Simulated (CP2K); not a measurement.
# C2H6N2O (SMILES [H]/N=C(/N)CO) at MNDO

Aim: the vertical ionisation energy of C2H6N2O at MNDO, from 2 runs. 

Program for the calculation: CP2K 2026.2.

4 further runs of the same task are left out: 4 that didn't finish.

## Step 1: The molecule

C2H6N2O has 11 atoms, charge 0, and is taken as a singlet. As SMILES, `[H]/N=C(/N)CO`. The coordinates come from a GFN2-xTB relaxation. This is one conformer, not always the lowest.

Bond lengths: N1–C2 1.267 Å, C2–N3 1.359 Å, C2–C4 1.527 Å, C4–O5 1.408 Å, N1–H6 1.015 Å, N3–H7 1.007 Å, N3–H8 1.006 Å, C4–H9 1.100 Å, C4–H10 1.096 Å, O5–H11 0.964 Å. Some angles: N1–C2–N3 120.3°, N1–C2–C4 125.7°, N3–C2–C4 113.9°, C2–C4–O5 113.8°, C2–N1–H6 114.4°, C2–N3–H7 117.1°, C2–N3–H8 116.3°, C2–C4–H9 109.4°, C2–C4–H10 108.4°, O5–C4–H9 111.3°.

## Step 2: Energy and forces at MNDO

mol.inp reads:

```
&FORCE_EVAL
  METHOD Quickstep
  &DFT
    &QS
      METHOD MNDO
      EPS_DEFAULT 1.0E-10
      &SE
        &COULOMB
          CUTOFF [angstrom] 50
          RC_RANGE [angstrom] 0
        &END COULOMB
        &EXCHANGE
          CUTOFF [angstrom] 50
          RC_RANGE [angstrom] 0
        &END EXCHANGE
      &END SE
    &END QS
    &POISSON
      PERIODIC NONE
      POISSON_SOLVER ANALYTIC
    &END POISSON
    &SCF
      SCF_GUESS ATOMIC
      EPS_SCF 1.0E-06
      MAX_SCF 150
      ADDED_MOS 2
      &DIAGONALIZATION
        ALGORITHM STANDARD
      &END DIAGONALIZATION
      &MIXING
        METHOD DIRECT_P_MIXING
        ALPHA 0.4
      &END MIXING
    &END SCF
    &PRINT
      &MOMENTS
        PERIODIC F
        REFERENCE COM
        MAX_MOMENT 1
      &END MOMENTS
      &MO ON
        ENERGIES T
        OCCUPATION_NUMBERS T
        NDIGITS 6
        &EACH
          QS_SCF 0
        &END EACH
        ADD_LAST NUMERIC
      &END MO
      &HIRSHFELD OFF
      &END HIRSHFELD
    &END PRINT
  &END DFT
  &SUBSYS
    &CELL
      ABC 17.9 19.7 19.9
      PERIODIC NONE
    &END CELL
    &COORD
      N     -0.549080     0.197980     1.764910
      C     -0.114440    -0.122530     0.618600
      N      0.068710    -1.429380     0.294950
      C      0.203730     0.847000    -0.517720
      O      0.293690     0.231830    -1.781280
      H     -0.712030     1.191750     1.888940
      H      0.684370    -1.628220    -0.477150
      H      0.037330    -2.085750     1.056450
      H     -0.536810     1.660220    -0.521300
      H      1.188400     1.288670    -0.329360
      H     -0.563870    -0.151560    -1.997040
    &END COORD
    &TOPOLOGY
      &CENTER_COORDINATES
      &END CENTER_COORDINATES
    &END TOPOLOGY
  &END SUBSYS
  &PRINT
    &FORCES ON
    &END FORCES
  &END PRINT
&END FORCE_EVAL

&GLOBAL
  PROJECT_NAME mol
  RUN_TYPE ENERGY_FORCE
  PRINT_LEVEL MEDIUM
&END GLOBAL
```

On the command line:

```
$ OMP_NUM_THREADS=1 cp2k.psmp -i mol.inp -o mol.out
```

Standard output, shortened:

```text
CP2K| version string:                                       CP2K version 2026.2
[...]
 GLOBAL| Method name                                                        CP2K
[...]
 GLOBAL| Run type                                                   ENERGY_FORCE
[...]
                             - Atoms:                                         11
[...]
                             - Spherical basis functions:                     26
[...]
 Number of electrons:                                                         30
[...]
     1 P_Mix/Diag. 0.40E+00    0.0     0.87155569       -30.6551590694 -3.07E+01
[...]
    16 DIIS/Diag.  0.28E-06    0.0     0.00000067       -39.5918217502 -1.17E-11
  *** SCF run converged in    16 steps ***
  Core-core repulsion energy [eV]:                           2407.20474628316651
  Core Hamiltonian energy [eV]:                             -1740.81730697205967
  Two-electron integral energy [eV]:                        -3487.47139707403539
  Electronic energy [eV]:                                   -3484.55300550907714
  Total energy [eV]:                                        -1077.34825922591062
  Atomic reference energy [eV]:                              1076.19990591450505
  Heat of formation [kcal/mol]:                               -26.48165856372057
[...]
 SE_DIPOLE| Moment [Debye]         -0.40471087      -0.20332555       1.15157131
 SE_DIPOLE| Derivative [a.u.]       0.00000000       0.00000000       0.00000000
 ENERGY| Total FORCE_EVAL ( QS ) energy [hartree]            -39.591821750232626
 FORCES| Atomic forces [hartree/bohr]
 FORCES|   Atom     x               y               z               |f|
 FORCES|      1 -2.13491471E-02  2.02511918E-02  5.92489689E-02   6.61538900E-02
 FORCES|      2  1.57354814E-02  3.00164403E-02 -4.25857688E-02   5.44255433E-02
 FORCES|      3 -4.69139279E-03 -5.17299360E-02 -1.76040964E-03   5.19720549E-02
 FORCES|      4  3.68301953E-03 -1.00616341E-02 -2.24878367E-02   2.49099160E-02
 FORCES|      5 -2.39270863E-02  4.70112178E-03  4.78978681E-03   2.48505144E-02
 FORCES|      6 -1.21014165E-04 -8.53948971E-03  3.26033071E-04   8.54656811E-03
 FORCES|      7  1.71805181E-03 -1.12252379E-02  1.56895614E-02   1.93680149E-02
 FORCES|      8  7.46326543E-03 -3.72156884E-03 -9.23917437E-03   1.24463950E-02
 FORCES|      9 -1.09887960E-02  1.27486700E-02 -2.44900268E-03   1.70082285E-02
 FORCES|     10  1.75730022E-02  1.08561341E-02  4.00177137E-03   2.10399674E-02
 FORCES|     11  1.49046160E-02  6.70430845E-03 -5.53392929E-03   1.72545561E-02
 FORCES| Sum    -1.38777878E-17 -2.77555756E-17  2.63677968E-16
 FORCES| Total atomic force                                       2.65497714E-16
[...]
```

Wall time 0.44 s (1 thread of Arm Neoverse N1, shared host); peak memory 0.14 GiB.

## Step 3: The doublet cation, same level

gas.inp reads:

```
&FORCE_EVAL
 METHOD Quickstep
 &DFT
  CHARGE 1
  MULTIPLICITY 2
  SPIN_POLARIZED T
  &QS
   METHOD MNDO
   EPS_DEFAULT 1.0E-10
   &SE
    &COULOMB
     CUTOFF [angstrom] 50
     RC_RANGE [angstrom] 0
    &END COULOMB
    &EXCHANGE
     CUTOFF [angstrom] 50
     RC_RANGE [angstrom] 0
    &END EXCHANGE
   &END SE
  &END QS
  &POISSON
   PERIODIC NONE
   POISSON_SOLVER ANALYTIC
  &END POISSON
  &SCF
   SCF_GUESS ATOMIC
   EPS_SCF 1.0E-06
   MAX_SCF 80
   &DIAGONALIZATION
    ALGORITHM STANDARD
   &END DIAGONALIZATION
   &MIXING
    METHOD DIRECT_P_MIXING
    ALPHA 0.4
   &END MIXING
  &END SCF
  &PRINT
   &MOMENTS
    PERIODIC F
    REFERENCE COM
    MAX_MOMENT 1
   &END MOMENTS
   &MO ON
    ENERGIES T
    OCCUPATION_NUMBERS T
    NDIGITS 6
    &EACH
     QS_SCF 0
    &END EACH
    ADD_LAST NUMERIC
   &END MO
   &HIRSHFELD OFF
   &END HIRSHFELD
  &END PRINT
 &END DFT
 &SUBSYS
  &CELL
   ABC [angstrom] 17.9 19.7 19.9
   PERIODIC NONE
  &END CELL
  &COORD
   N     -0.549080     0.197980     1.764910
   C     -0.114440    -0.122530     0.618600
   N      0.068710    -1.429380     0.294950
   C      0.203730     0.847000    -0.517720
   O      0.293690     0.231830    -1.781280
   H     -0.712030     1.191750     1.888940
   H      0.684370    -1.628220    -0.477150
   H      0.037330    -2.085750     1.056450
   H     -0.536810     1.660220    -0.521300
   H      1.188400     1.288670    -0.329360
   H     -0.563870    -0.151560    -1.997040
  &END COORD
  &TOPOLOGY
   &CENTER_COORDINATES
   &END CENTER_COORDINATES
  &END TOPOLOGY
 &END SUBSYS
 &PRINT
  &FORCES ON
  &END FORCES
 &END PRINT
&END FORCE_EVAL

&GLOBAL
 PROJECT gas
 RUN_TYPE ENERGY_FORCE
 PRINT_LEVEL MEDIUM
&END GLOBAL
```

On the command line:

```
$ OMP_NUM_THREADS=1 cp2k.psmp gas.inp > gas.out
```

Standard output, shortened:

```text
CP2K| version string:                                       CP2K version 2026.2
[...]
 GLOBAL| Method name                                                        CP2K
[...]
 GLOBAL| Run type                                                   ENERGY_FORCE
[...]
                             - Atoms:                                         11
[...]
                             - Spherical basis functions:                     26
[...]
 Number of electrons:                                                         15
[...]
     1 P_Mix/Diag. 0.40E+00    0.0     0.42153753       -30.1715487992 -3.02E+01
[...]
    29 DIIS/Diag.  0.27E-06    0.0     0.00000075       -39.2462331060  4.50E-12
  *** SCF run converged in    29 steps ***
  Core-core repulsion energy [eV]:                           2407.20474628316651
  Core Hamiltonian energy [eV]:                             -1697.51615320598989
  Two-electron integral energy [eV]:                        -3555.26581409486425
  Electronic energy [eV]:                                   -3475.14906025342225
  Total energy [eV]:                                        -1067.94431397025528
  Atomic reference energy [eV]:                              1076.19990591450505
  Heat of formation [kcal/mol]:                               190.37848799466437
[...]
 SE_DIPOLE| Moment [Debye]          0.36986496       2.36234731      -2.06065362
 SE_DIPOLE| Derivative [a.u.]       0.00000000       0.00000000       0.00000000
 ENERGY| Total FORCE_EVAL ( QS ) energy [hartree]            -39.246233105965587
[...]
```

Wall time 0.5 s (1 thread of Arm Neoverse N1, shared host); peak memory 0.14 GiB.

## Step 4: What came out

At MNDO:

| quantity | value |
| --- | --- |
| singlet C2H6N2O: total energy | -39.59182 Eh |
| singlet C2H6N2O: dipole moment | 1.24 D |
| singlet C2H6N2O: HOMO energy | -10.02 eV |
| singlet C2H6N2O: LUMO energy | 1.31 eV |
| singlet C2H6N2O: HOMO–LUMO gap | 11.33 eV |
| singlet C2H6N2O: heat of formation at this unrelaxed shape | -26.5 kcal/mol |
| singlet C2H6N2O: largest force on an atom | 3.402 eV/Å |
| doublet cation: total energy | -39.24623 Eh |
| doublet cation: HOMO energy (highest over α and β) | -16.73 eV |
| doublet cation: heat of formation at this unrelaxed shape | 190.4 kcal/mol |
| doublet cation: largest force on an atom | 6.454 eV/Å |
| vertical ionisation energy (to the doublet cation) | 9.404 eV |

In words: Removing an electron at fixed nuclei costs 9.40 eV (907 kJ/mol). The largest force (singlet C2H6N2O) is 3.40 eV/Å: the shape isn't a stationary point for this species at this level.
